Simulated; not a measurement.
in.yaml

```yaml
crystal:
  periodic: [false, false, false]
  atoms:
    - {symbol: Al, position_ang: [0.042298, -0.119616, 1.254150]}
    - {symbol: P, position_ang: [-0.090450, 0.068392, -1.079457]}
    - {symbol: H, position_ang: [-0.052697, 1.261982, 2.066825]}
    - {symbol: H, position_ang: [1.035122, 0.939745, -1.114035]}
    - {symbol: H, position_ang: [0.664801, -1.101382, -1.353659]}
basis:
  gaussian: {orbitals: cc-pVDZ}
magnetization: {spin_polarized: false, initial_magnetization: 1}
correlation: {method: fic_mrcisd_q, electrons: all}
```

```sh
$ dft run in.yaml --threads 1 --pin off --events-out ev --progress --plain --max-ram 2393MiB
```

Problem. One thing in this input was set wrong on purpose, beside settings that are merely unusual. What is the gravest fault, and what does the program do?

Solution. Method needs an active space. How the run ends: refused.
```
Error: this correlation method needs an active space: name one as the reference
```

Timing: the CCSD(T)/cc-pVDZ run behind this (5 atoms in its input) lasted 0.03 s of wall time on one thread of Arm Neoverse V1. The host was shared, so the time is rough. The program was a development build.
